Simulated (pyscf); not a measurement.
**Routes from •HC=N–CH₃**

Candidate steps break at most two bonds and form at most two. Each was searched with GFN2-xTB (tblite) first. Structures and frequencies: ωB97X-D3(BJ)/def2-SVP in PySCF. Correlated levels are frozen-core, on RHF or UHF. ΔMP2 is the change of the MP2 total energy from the triple- to the quadruple-zeta basis. Energies: CCSD(T)/def2-TZVPP + ΔMP2(QZVPP), kcal/mol, from the reactant's lowest minimum found, doublet surface; ΔG‡ with ideal gas, 1 atm, RRHO with modes under 100 cm⁻¹ raised to 100, one conformer, R ln 2 for chiral ones without a mode under 150 cm⁻¹.

```json
[
 {"products": "HC≡N + CH₃•", "type": "bond scission", "ΔE‡": "23.4", "ΔE": "+5.0", "ΔG‡ 298 K": "19.4", "ΔG‡ 900 K": "17.0", "ν‡ (cm⁻¹)": "681i"},
 {"products": "•H₂C–N=CH₂", "type": "hydrogen shift", "ΔE‡": "51.7", "ΔE": "-7.2", "ΔG‡ 298 K": "48.7", "ΔG‡ 900 K": "50.6", "ν‡ (cm⁻¹)": "2241i"}
]
```

Row 1: On the reactant side the descent ends in the isomer with H and CH₃ on the same side of the C=N bond (no frequency run), 4.5 kcal/mol over the lowest minimum found, which has them on opposite sides, and 21.7 kcal/mol under the saddle at ωB97X-D3(BJ)/def2-TZVP. 

Plain bond fissions and candidates not yet searched are not listed, and one of them may be faster. Each barrier is that of the saddle found; lower ones may exist. The CCSD(T) − MP2 part came from the unnamed code, without density fitting, on the same reference. A UHF reference is spin-contaminated (<S²> up to 1.00), which harms MP2 most.
